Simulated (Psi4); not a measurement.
# CH5Si (SMILES C[SiH2]): UB2PLYP/aug-cc-pVDZ (density fitting for correlation)

What is the vertical doublet–quartet gap of CH5Si at UB2PLYP/aug-cc-pVDZ (density fitting for correlation)? The job is set up through a Python script.

The calculation is run with Psi4 1.11.

2 further runs of the same task are left out: 2 set aside as unsound or not needed.

**1. The structure to begin with**

The species is CH5Si (7 atoms), meant as a doublet with charge 0. As SMILES, `C[SiH2]`. The shape is that of a PBE0-D4/def2-TZVP optimisation.

Bond lengths: C1–Si2 1.875 Å, C1–H3 1.094 Å, C1–H4 1.092 Å, C1–H5 1.092 Å, Si2–H6 1.491 Å, Si2–H7 1.490 Å. Angles: C1–Si2–H6 111.8°, C1–Si2–H7 111.8°, Si2–C1–H3 110.5°, Si2–C1–H4 110.8°, Si2–C1–H5 110.8°, H6–Si2–H7 109.5°, H3–C1–H4 108.1°, H3–C1–H5 108.2°, H4–C1–H5 108.3°.

**2. A single-point energy at UB2PLYP/aug-cc-pVDZ (density fitting for correlation)**

ch5si.xyz reads:

```xyz
7
CH5Si
C     -0.122600    -0.803200     0.095200
Si     0.176200     1.034800     0.314000
H     -0.204800    -1.054900    -0.966600
H      0.699200    -1.383300     0.519500
H     -1.047100    -1.107700     0.589500
H     -0.951500     1.846400    -0.225700
H      1.450600     1.468000    -0.326000
```

ch5si.py reads:

```python
import psi4

psi4.set_memory('2200 MB')
psi4.set_num_threads(1)
psi4.core.set_output_file('run.log', False)

with open('ch5si.xyz') as f:
    atoms = ''.join(f.readlines()[2:])
molecule = psi4.geometry('0 2\n' + atoms + 'symmetry c1')

options = {'basis': 'aug-cc-pVDZ', 'reference': 'uks', 'puream': True, 'e_convergence': 1e-09, 'd_convergence': 1e-08, 'scf_type': 'pk', 'dft_radial_points': 99, 'dft_spherical_points': 590, 'num_frozen_docc': 6, 'maxiter': 100}
psi4.set_options(options)

e_tot = psi4.energy('B2PLYP', molecule=molecule)
print('E =', round(e_tot, 9))
```

Started as:

```
python ch5si.py
```

run.log:

```text
[...]
  Running in c1 symmetry.
[...]
  Nuclear repulsion =   55.683077117445883
[...]
  Multiplicity = 2
[...]
  Nalpha       = 13
  Nbeta        = 12
[...]
    Number of basis functions: 95
[...]
   @UKS iter   1:  -330.11361776900111   -4.22989e-01   5.98916e-03 ADIIS/DIIS
[...]
   @UKS iter  12:  -330.29057515218267   -3.46745e-12   4.01977e-09 DIIS
[...]
   @S^2 Observed:                7.524042457E-01
[...]
    Orbital Energies [Eh]
    ---------------------
    Alpha Occupied:
       1A    -67.249155     2A    -10.616482     3A     -5.638439
       4A     -3.896859     5A     -3.889799     6A     -3.889553
       7A     -0.812752     8A     -0.589519     9A     -0.481403
      10A     -0.479719    11A     -0.395679    12A     -0.388090
      13A     -0.250913
    Alpha Virtual:
      14A      0.011261    15A      0.027649    16A      0.036503
      17A      0.038005    18A      0.055235    19A      0.066909
      20A      0.068055    21A      0.069635    22A      0.104212
      23A      0.118011    24A      0.124892    25A      0.131343
[...]
  @UKS Final Energy:  -330.29057515218267
   => Energetics <=
    Nuclear Repulsion Energy =             55.6830771174458832
    One-Electron Energy =                -565.5018889804549644
    Two-Electron Energy =                 192.9802896995121841
    DFT Exchange-Correlation Energy =     -13.4520529886857343
    Empirical Dispersion Energy =           0.0000000000000000
    VV10 Nonlocal Energy =                  0.0000000000000000
    Total Energy =                       -330.2905751521826687
[...]
 Multipole Moments:
 ------------------------------------------------------------------------------------
     Multipole            Electronic (a.u.)      Nuclear  (a.u.)        Total (a.u.)
 ------------------------------------------------------------------------------------
 L = 1.  Multiply by 2.5417464519 to convert [e a0] to [Debye]
 Dipole X            :          0.3488113           -0.4025339           -0.0537225
 Dipole Y            :          1.8591254           -2.1903070           -0.3311816
 Dipole Z            :          1.3318520           -1.3721925           -0.0403405
 Magnitude           :                                                    0.3379271
[...]
```

The script printed:

```text
E = -330.373047036
```

It took 32 s on 1 thread of Intel Xeon Platinum 8488C (Sapphire Rapids), shared host; peak memory 1 GiB.

**3. The quartet at the same level**

calc.py reads:

```python
import psi4

psi4.set_memory(2200000000)
psi4.set_num_threads(1)
psi4.set_output_file('psi4.out', False)

molecule = psi4.geometry("""
0 4
C
Si 1 1.87494
H 1 1.094317 2 110.52863
H 1 1.091743 3 108.14509 2 -121.48438
H 1 1.091674 4 108.25734 3 116.95988
H 2 1.490529 1 111.77425 5 -58.24645
H 2 1.490422 6 109.46142 1 124.39949
symmetry c1
no_reorient
no_com
""")

psi4.set_options({
    'basis': 'aug-cc-pVDZ',
    'reference': 'uks',
    'puream': True,
    'e_convergence': 1e-09,
    'd_convergence': 1e-08,
    'scf_type': 'pk',
    'dft_radial_points': 99,
    'dft_spherical_points': 590,
    'num_frozen_docc': 6,
    'maxiter': 100,
})

e_tot = psi4.energy("b2plyp")
print('E =', round(e_tot, 9))
```

Started as:

```
python calc.py
```

psi4.out:

```text
[...]
  Running in c1 symmetry.
[...]
  Nuclear repulsion =   55.683071782465383
[...]
  Multiplicity = 4
[...]
  Nalpha       = 14
  Nbeta        = 11
[...]
    Number of basis functions: 95
[...]
   @UKS iter   1:  -329.72417156454361   -3.35430e-02   6.89949e-03 DIIS/ADIIS
[...]
   @UKS iter  27:  -329.98878304652180    1.47793e-12   4.55561e-09 DIIS
[...]
   @S^2 Observed:                3.761931492E+00
[...]
    Orbital Energies [Eh]
    ---------------------
    Alpha Occupied:
       1A    -67.323764     2A    -10.644833     3A     -5.712755
       4A     -3.969840     5A     -3.968758     6A     -3.960684
       7A     -0.847239     8A     -0.699000     9A     -0.561935
      10A     -0.506256    11A     -0.493106    12A     -0.448382
      13A     -0.307758    14A     -0.096078
    Alpha Virtual:
      15A      0.007085    16A      0.012693    17A      0.013363
      18A      0.025974    19A      0.033276    20A      0.056014
      21A      0.059607    22A      0.066265    23A      0.082395
      24A      0.088693    25A      0.096885    26A      0.110709
[...]
  @UKS Final Energy:  -329.98878304652180
   => Energetics <=
    Nuclear Repulsion Energy =             55.6830717824653831
    One-Electron Energy =                -563.8791384774149265
    Two-Electron Energy =                 191.5932089173256827
    DFT Exchange-Correlation Energy =     -13.3859252688979549
    Empirical Dispersion Energy =           0.0000000000000000
    VV10 Nonlocal Energy =                  0.0000000000000000
    Total Energy =                       -329.9887830465218030
[...]
 Multipole Moments:
 ------------------------------------------------------------------------------------
     Multipole            Electronic (a.u.)      Nuclear  (a.u.)        Total (a.u.)
 ------------------------------------------------------------------------------------
 L = 1.  Multiply by 2.5417464519 to convert [e a0] to [Debye]
 Dipole X            :         -0.0005179           -0.0019663           -0.0024842
 Dipole Y            :         -0.7393447            1.1039403            0.3645956
 Dipole Z            :          2.5719257           -2.3714353            0.2004904
 Magnitude           :                                                    0.4160920
[...]
```

Standard output:

```text
E = -330.073864965
```

It took 61 s on 1 thread of Intel Xeon Platinum 8488C (Sapphire Rapids), shared host; peak memory 1 GiB.

**4. What came out**

At UB2PLYP/aug-cc-pVDZ (density fitting for correlation), 6 core orbitals frozen:

| quantity | value |
| --- | --- |
| doublet: total energy | -330.37305 Eh |
| doublet: HOMO energy (SCF part's orbitals) (highest over α and β) | -6.83 eV |
| doublet: LUMO energy (SCF part's orbitals) (lowest over α and β) | -0.98 eV |
| doublet: ⟨S²⟩ | 0.752 |
| quartet: total energy | -330.07386 Eh |
| quartet: HOMO energy (SCF part's orbitals) (highest over α and β) | -2.61 eV |
| quartet: ⟨S²⟩ | 3.762 |
| vertical energy of the quartet above the doublet | 8.141 eV |

**Reading.** At this shape the quartet lies 8.14 eV (786 kJ/mol) above the doublet.
